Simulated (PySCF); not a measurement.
# M06-2X/STO-6G run of BCl (SMILES [B]Cl)

What is the vertical ionisation energy of BCl at M06-2X/STO-6G? The job is set up through a Python script.

Program for the calculation: PySCF 2.14.0.

12 further runs of the same task are left out: 2 that didn't finish, 10 set aside as unsound or not needed.

## Step 1: The system as given

BCl has 2 atoms, charge 0, and is taken as a singlet. As SMILES, `[B]Cl`. The coordinates come from a GFN2-xTB relaxation.

Bond lengths: B1–Cl2 1.579 Å.

## Step 2: The energy at M06-2X/STO-6G

Input file input.py:

```python
from pyscf import gto, dft

molecule = gto.M(
    atom='''
B      0.000000     0.000000     0.000000
Cl     0.000000     0.000000     2.982989
''',
    max_memory=1860,
    basis='sto-6g',
    unit='bohr',
    verbose=3,
)

mf = dft.RKS(molecule)
mf.xc = 'm06-2x'
mf.conv_tol = 1e-10
mf.grids.level = 5
mf.kernel()
if not mf.converged:
    mf = mf.newton().run(mf.mo_coeff, mf.mo_occ)

etot = mf.e_tot
print('E(%s) = %.9f' % ('M06-2X', etot))
```

Launch:

```console
OMP_NUM_THREADS=1 python input.py
```

The log of the run:

```text
converged SCF energy = -483.227530801847
E(M06-2X) = -483.227530802
```

Run time: 1.7 s. Hardware: 1 thread of Arm Neoverse V1, shared host; peak memory 0.16 GiB.

## Step 3: The doublet cation

Input file input.py:

```python
from pyscf import gto, dft

mol = gto.Mole()
mol.atom = 'B 0.000000 0.000000 0.000000; Cl 0.000000 0.000000 1.578530'
mol.max_memory = 1860
mol.spin = 1
mol.verbose = 3
mol.basis = 'sto-6g'
mol.charge = 1
mol.build()

calc0 = dft.UKS(mol, xc='m06-2x')
calc0.conv_tol = 1e-10
calc0.grids.level = 5
calc0.kernel()
if not calc0.converged:
    calc0 = calc0.newton().run(calc0.mo_coeff, calc0.mo_occ)

e_final = calc0.e_tot
print('Final energy', e_final)
```

Launch:

```console
OMP_NUM_THREADS=1 python input.py
```

The log of the run:

```text
WARN: HOMO -0.193111085440682 >= LUMO -0.193111085440681

converged SCF energy = -482.935037888221  <S^2> = 0.76052313  2S+1 = 2.0104956
Final energy -482.93503788822056
```

Wall time 3.3 s (1 thread of Arm Neoverse V1, shared host); peak memory 0.18 GiB.

## Step 4: Results

Level: M06-2X/STO-6G.

| quantity | value |
| --- | --- |
| singlet BCl: total energy | -483.22753 Eh |
| singlet BCl: dipole moment | 0.73 D |
| singlet BCl: HOMO energy | -5.51 eV |
| singlet BCl: LUMO energy | 3.05 eV |
| singlet BCl: HOMO–LUMO gap | 8.56 eV |
| doublet cation: total energy | -482.93504 Eh |
| doublet cation: HOMO energy (highest over α and β) | -18.67 eV |
| doublet cation: LUMO energy (lowest over α and β) | -15.16 eV |
| doublet cation: ⟨S²⟩ | 0.761 |
| vertical ionisation energy (to the doublet cation) | 7.959 eV |

In words: The vertical ionisation energy comes to 7.96 eV (184 kcal/mol). The negative HOMO energy of the first species, 5.51 eV, lies 2.45 eV below that difference. In a minimal basis such a difference can be off by several eV, whatever the method.
